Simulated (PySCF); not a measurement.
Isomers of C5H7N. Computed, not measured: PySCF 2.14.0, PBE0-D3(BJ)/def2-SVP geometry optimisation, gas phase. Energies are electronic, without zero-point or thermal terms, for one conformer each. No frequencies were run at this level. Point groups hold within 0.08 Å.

Question: Rank from lowest to highest electronic energy at this level (kcal/mol).
A. `[H]/[N:6]=[CH:5]/[C:3]([CH:2]=[CH2:1])=[CH2:4]` with C1–C2–C3–C4 176°, C2–C3–C5–N6 172°
B. `[N:1]#[C:2][CH2:3][CH:4]1[CH2:5][CH2:6]1` with C2–C3–C4–C5 154°
C. `[CH2:1]=[N:2][C@:3]12[CH2:4][C@H:5]1[CH2:6]2` with C1–N2–C3–C4 -169°
D. `CN1C=CC=C1`
E. `[CH2:1]=[CH:2][C:3](=[NH:4])[CH:5]=[CH2:6]` with C1–C2–C3–N4 -24°, C2–C3–C5–C6 177°
F. `[CH2:1]=[CH:2][C@@H:3]([CH3:4])[C:5]#[N:6]` with C1–C2–C3–C4 116°
G. `[CH2:1]=[C:2]([CH3:3])[CH2:4][C:5]#[N:6]` with C1–C2–C4–C5 121°

Answer: D (0.0), G (20.9), B (24.0), F (24.9), A (38.7), E (39.3), C (58.5).

As drawn, the lowest has an aromatic ring, which the highest lacks; the highest has a three-membered ring and a C=N bond, which the lowest lacks. Neighbours under 2.5 kcal/mol apart (N#CCC1CC1 and C=C[C@@H](C)C#N; [H]/N=C/C(=C)C=C and C=CC(=N)C=C) can change places with a better method, another conformer or zero-point energy.

| SMILES | E (Eh) | E rel (kcal/mol) | dipole (D) | point group | A, B, C (MHz) |
| --- | --- | --- | --- | --- | --- |
| Cn1cccc1 | -249.01697 | 0.0 | 2.24 | near Cs | 8726, 3578, 2580 |
| C=C(C)CC#N | -248.98360 | 20.9 | 3.62 | C1 | 6791, 2339, 1979 |
| N#CCC1CC1 | -248.97875 | 24.0 | 3.95 | C1 | 10975, 1994, 1823 |
| C=C[C@@H](C)C#N | -248.97735 | 24.9 | 3.88 | C1 | 5410, 2616, 1919 |
| [H]/N=C/C(=C)C=C | -248.95529 | 38.7 | 1.46 | – | 6312, 2731, 1909 |
| C=CC(=N)C=C | -248.95432 | 39.3 | 1.95 | C1 | 9559, 2249, 1843 |
| C=N[C@]12C[C@H]1C2 | -248.92374 | 58.5 | 1.19 | C1 | 8208, 3154, 2608 |

As an exercise, what shares would exp(−E/RT) give at 2000 K from these electronic energies alone (no entropy, no degeneracies)?

RT = 3.974 kcal/mol: Cn1cccc1 99.1 %, C=C(C)CC#N 0.5 %, N#CCC1CC1 0.2 %, C=C[C@@H](C)C#N 0.2 %, [H]/N=C/C(=C)C=C under 0.1 %, C=CC(=N)C=C under 0.1 %, C=N[C@]12C[C@H]1C2 under 0.1 %.

Cost: 7 timed runs behind this (PBE0-D3(BJ)/def2-SVP geometry optimisation; inputs of 13 atoms) needed 32 s to 2.8 min of wall time each (median 45 s), on one thread of various Arm Neoverse and Intel Xeon processors (where recorded). Some hosts were shared with other jobs, which can slow a run.
